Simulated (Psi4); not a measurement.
**[HO2]− (hydroperoxide(1-)) at HF/3-21G**

What is the vertical ionisation energy of [HO2]− (hydroperoxide(1-)) at HF/3-21G? 

The calculation is run with Psi4 1.11.

1 further run of the same task is left out (set aside as unsound or not needed).

## (1) The molecule

[HO2]− has 3 atoms, charge -1, and is taken as a singlet. SMILES: `[O-]O`. Geometry: relaxed at PBE0-D4/def2-TZVPD.

Bond lengths: O1–O2 1.479 Å, O2–H3 0.961 Å. Angles: O1–O2–H3 100.1°.

## (2) Energy and forces at HF/3-21G

Input file run.py:

```python
import numpy as np
from ase.calculators.psi4 import Psi4
from ase import Atoms

mol = Atoms(['O', 'O', 'H'], positions=[
    [-0.357760, 1.025590, -0.080830],
    [-0.242260, -0.445880, -0.180750],
    [0.600030, -0.579720, 0.261570],
])
calc = Psi4(atoms=mol, method='scf', basis='3-21G', memory='2200MB', num_threads=1, charge=-1, multiplicity=1, label='psi4-calc')
calc.psi4.set_options({'puream': True, 'e_convergence': 1e-09, 'd_convergence': 1e-08, 'scf_type': 'pk'})
mol.calc = calc

forces = mol.get_forces()
print(f'energy: {mol.get_potential_energy():.6f} eV')
print('forces / eV A^-1')
print(np.round(forces, 5))
```

Launch:

```sh
$ python run.py
```

psi4-calc.dat:

```text
[...]
  Running in c1 symmetry.
[...]
  Nuclear repulsion =   29.527067200135448
[...]
  Multiplicity = 1
[...]
  Nalpha       = 9
  Nbeta        = 9
[...]
    Number of basis functions: 20
[...]
   @RHF iter   1:  -149.20006964396009   -9.56729e-01   2.16039e-02 DIIS/ADIIS
[...]
   @RHF iter  13:  -149.29181987149522   -1.70530e-13   1.59856e-09 DIIS
[...]
    Orbital Energies [Eh]
    ---------------------
    Doubly Occupied:
       1A    -20.121453     2A    -20.017671     3A     -1.032019
       4A     -0.732661     5A     -0.306459     6A     -0.210868
       7A     -0.168787     8A     -0.045908     9A     -0.021167
[...]
  @RHF Final Energy:  -149.29181987149522
   => Energetics <=
    Nuclear Repulsion Energy =             29.5270672001354484
    One-Electron Energy =                -272.3237897971467874
    Two-Electron Energy =                  93.5049027255161320
    Total Energy =                       -149.2918198714952212
[...]
 Multipole Moments:
 ------------------------------------------------------------------------------------
     Multipole            Electronic (a.u.)      Nuclear  (a.u.)        Total (a.u.)
 ------------------------------------------------------------------------------------
 L = 1.  Multiply by 2.5417464519 to convert [e a0] to [Debye]
 Dipole X            :         -0.2233033            0.8177255            0.5944222
 Dipole Y            :          0.2531375           -0.7900467           -0.5369092
 Dipole Z            :         -0.0932140            0.3564761            0.2632621
 Magnitude           :                                                    0.8431585
[...]
  -Total Gradient:
     Atom            X                  Y                   Z
    ------   -----------------  -----------------  -----------------
       1        0.005421355851    -0.041475596552    -0.001641010806
       2        0.006043386658     0.035870196445     0.007243498967
       3       -0.011464742509     0.005605400107    -0.005602488161
[...]
```

Standard output:

```text
energy: -4062.437341 eV
forces / eV A^-1
[[-0.27878  2.13276  0.08438]
 [-0.31076 -1.84452 -0.37248]
 [ 0.58954 -0.28824  0.28809]]
```

Run time: 3 s. Hardware: 1 thread of Intel Xeon at 2.50GHz (Skylake/Cascade Lake), shared host; peak memory 0.19 GiB.

## (3) Doublet neutral HO2: the energy at UHF/3-21G

Input file input.dat:

```
memory 2.2 GB

molecule m {
  0 2
  O     -0.357760     1.025590    -0.080830
  O     -0.242260    -0.445880    -0.180750
  H      0.600030    -0.579720     0.261570
  symmetry c1
}

set basis 3-21G
set reference uhf
set puream true
set e_convergence 1e-09
set d_convergence 1e-08
set scf_type pk
set maxiter 100

energy_value, wavefunction = energy("hf", return_wfn=True)
```

Launch:

```sh
$ psi4 input.dat output.dat -n 1
```

output.dat:

```text
[...]
  Running in c1 symmetry.
[...]
  Nuclear repulsion =   29.527067200135445
[...]
  Multiplicity = 2
[...]
  Nalpha       = 9
  Nbeta        = 8
[...]
    Number of basis functions: 20
[...]
   @UHF iter   1:  -149.27635117532768   -1.03301e+00   1.27342e-02 DIIS/ADIIS
[...]
   @UHF iter  21:  -149.35270821021356   -2.84217e-13   4.36388e-09 DIIS
[...]
   @S^2 Observed:                8.635072471E-01
[...]
    Orbital Energies [Eh]
    ---------------------
    Alpha Occupied:
       1A    -20.591182     2A    -20.540086     3A     -1.485564
       4A     -1.219018     5A     -0.716545     6A     -0.707673
       7A     -0.609029     8A     -0.531420     9A     -0.516624
    Alpha Virtual:
      10A      0.217705    11A      0.293263    12A      1.206960
      13A      1.597522    14A      1.682611    15A      1.777811
      16A      1.801672    17A      1.928591    18A      2.010711
      19A      2.647927    20A      3.242528
    Beta Occupied:
[...]
  @UHF Final Energy:  -149.35270821021356
   => Energetics <=
    Nuclear Repulsion Energy =             29.5270672001354448
    One-Electron Energy =                -264.8766255329067008
    Two-Electron Energy =                  85.9968501225576887
    Total Energy =                       -149.3527082102135637
  UHF NO Occupations:
  HONO-2 :    7  A 1.9997337
  HONO-1 :    8  A 1.9422302
[...]
 Multipole Moments:
 ------------------------------------------------------------------------------------
     Multipole            Electronic (a.u.)      Nuclear  (a.u.)        Total (a.u.)
 ------------------------------------------------------------------------------------
 L = 1.  Multiply by 2.5417464519 to convert [e a0] to [Debye]
 Dipole X            :         -0.0582298            0.8887421            0.8305123
 Dipole Y            :          0.6028795           -0.7937641           -0.1908846
 Dipole Z            :         -0.0000000            0.0000000           -0.0000000
 Magnitude           :                                                    0.8521664
[...]
```

It took 4.5 s on 1 thread of Intel Xeon at 2.50GHz (Skylake/Cascade Lake), shared host; peak memory 0.18 GiB.

## (4) What came out

At HF/3-21G:

```
                                                             quantity          value
                                         singlet [HO2]−: total energy  -149.29182 Eh
                                          singlet [HO2]−: HOMO energy       -0.58 eV
                                          singlet [HO2]−: LUMO energy       15.15 eV
singlet [HO2]−: HOMO–LUMO gap (to an unbound level, set by the basis)       15.72 eV
                             singlet [HO2]−: largest force on an atom     2.153 eV/Å
                                    doublet neutral HO2: total energy  -149.35271 Eh
                                   doublet neutral HO2: dipole moment         2.17 D
              doublet neutral HO2: HOMO energy (highest over α and β)      -13.35 eV
               doublet neutral HO2: LUMO energy (lowest over α and β)        4.22 eV
                                            doublet neutral HO2: ⟨S²⟩          0.864
                  vertical detachment energy (to the doublet neutral)      -1.657 eV
```

The species is unbound against losing an electron at this level, by 1.66 eV (−160 kJ/mol); missing correlation or diffuse functions can give that sign where the real anion is bound. The largest force (singlet [HO2]−) is 2.15 eV/Å: the shape isn't a stationary point for this species at this level. ⟨S²⟩ (doublet neutral HO2) is 0.86 where a pure doublet has 0.75: the reference is spin-contaminated.
